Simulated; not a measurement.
An input meant for B₃H₃⁻ (charge -1, doublet).

```yaml
crystal:
  periodic: [false, false, false]
  atoms:
    - {symbol: B, position_ang: [-0.431346, -0.691183, 0.427126]}
    - {symbol: B, position_ang: [0.213485, -0.271704, -0.921060]}
    - {symbol: B, position_ang: [0.301053, 0.856061, 0.143243]}
    - {symbol: H, position_ang: [-0.935781, -1.038556, 1.456057]}
    - {symbol: H, position_ang: [0.470049, -0.597185, -2.049473]}
    - {symbol: H, position_ang: [0.382541, 1.742567, 0.944097]}
basis:
  gaussian: {orbitals: cc-pVDZ}
total_charge: -1
magnetization: {spin_polarized: true, initial_magnetization: 1}
hamiltonian: {xc: {name: wPBEh}}
outputs: {forces: true}
output: {forces: true}
```

```sh
$ dft run in.yaml --threads 4 --pin off --events-out ev --progress --plain --max-ram 3916MiB
```

Shortened log:

```
Error: YAML parse error: error: line 15 column 1: unknown field `outputs`, expected one of crystal, accuracy, basis, kpoints, hamiltonian, magnetization, projection, total_charge, correlation, batch, efield, external_charges, scf, relax, neb, saddle, md, ramp, phonons, dielectric, real_time, elastic, magnetic_configurations, gw, evaluate, workflow, output, checkpoint, execution
13 | magnetization: {spin_polarized: true, initial_magnetization: 1}
14 | hamiltonian: {xc: {name: wPBEh}}
15 | outputs: {forces: true}
16 | output: {forces: true}
```

In this input the input holds a key that doesn't belong there. The program refused the input.

Cost: the run behind this (6 atoms in its input) lasted 0.05 s of wall time on 4 threads of Arm Neoverse V1. The host was shared, so the time is rough. The program was a development build.
